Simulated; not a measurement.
Hydrogen shift through a shuttle

Start structure (CH6FN3, closed shell), relaxed at PBE0-D4/def2-TZVP:

```
atom    x (Å)    y (Å)    z (Å)
  H1   0.4282  -1.5906   0.5253
  N2   0.3511  -1.1139  -0.3659
  C3  -0.0361   0.1882  -0.2571
  N4   0.0374   0.9079  -1.4236
  N5  -0.4203   0.6475   0.8809
  H6  -0.1905  -0.3486   2.0017
  F7   0.0568  -1.1677   2.5068
  H8   1.0776  -1.3171  -1.0309
  H9  -0.3931   1.8163  -1.4118
 H10  -0.1158   0.3933  -2.2754
 H11  -0.7954   1.5847   0.8501
```

The step: CH₅N₃ ([NH][C]([NH2])[NH2]) + HF → CH₅N₃ ([NH][C]([NH2])[NH2]) + HF; bonds formed: H1–F7, N5–H6; bonds broken: H1–N2, H6–F7. Computed with an electronic-structure code (basis: def2-TZVPP and def2-QZVPP); correlated methods freeze the cores. Extrapolation: Hartree–Fock as exp(−7.88 √X), correlation as X^−2.97. Energies below are by CCSD(T) at an estimated basis limit (MP2 extrapolated from triple and quadruple zeta, plus CCSD(T) − MP2 in triple zeta).

Q: What are the electronic barrier and the energy of the step, from the start structure to the end structure? (To be estimated.)

A: Computed: Barrier 32.3 kJ/mol; step energy 0.0 kJ/mol (both ends alike: a degenerate step); reverse barrier, their difference, 32.3 kJ/mol. Barrier and step energy count from the start structure, the reverse barrier from the end structure.

The saddle point: One imaginary mode of 410i cm⁻¹.
| pair | start (Å) | saddle (Å) | end (Å) |
| --- | --- | --- | --- |
| H1–F7 | 2.06 | 1.40 | 0.99 |
| N5–H6 | 1.52 | 1.10 | 1.01 |
| H1–N2 | 1.01 | 1.10 | 1.52 |
| H6–F7 | 0.99 | 1.40 | 2.06 |

Zero-point energy (harmonic, PBE0-D4): ZPE is 234.3 kJ/mol at the start and 225.0 kJ/mol at the saddle, so the barrier goes from 32.3 to 23.0 kJ/mol.

T1 diagnostic: at most 0.014.

Labels in which every atom is bracketed show which atoms are joined, not bond orders.

For scale, one of the runs: CCSD(T)/def2-TZVPP, 239 basis functions, launched by `dft run in.yaml --threads 4 --pin off --events-out ev --progress --plain --max-ram 9574MiB`. Time: 95 s of wall clock on 4 CPU threads of a Oxide Virtual Turin-like; the host was shared. Peak host memory: 5 GiB.
